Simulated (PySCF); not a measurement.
Molecule: SiH₄ (charge 0, triplet). 
Coordinates optimised at B3LYP-D3(BJ)/def2-TZVP (unnamed code):
```xyz
5

Si    -0.0412     0.0056    -0.0927
H      0.3619     1.4451     0.3157
H     -1.1920     0.1828     0.9299
H      1.4802    -0.2218    -0.2811
H     -0.0738    -1.4842     0.3330
```
Charge 0, spin multiplicity 3.

Dispersion corrections to the total energy (kcal/mol) from the dftd3 and dftd4 libraries through PySCF: D3(BJ) without and D4 with the three-body term, each with the damping fitted for the functional named.

```tsv
functional	D3(BJ)	D4
PW6B95	?	-0.93
revPBE	-3.02	-3.64
CAM-B3LYP	-0.82	-0.80
PBE	-1.13	-0.99
B3LYP	-1.99	?
LC-wPBE	?	-1.09
BLYP	-2.45	-2.29
```

Q: Fill in the missing entries.

A: 
- PW6B95, D3(BJ): -0.52
- B3LYP, D4: -1.60
- LC-wPBE, D3(BJ): -1.01
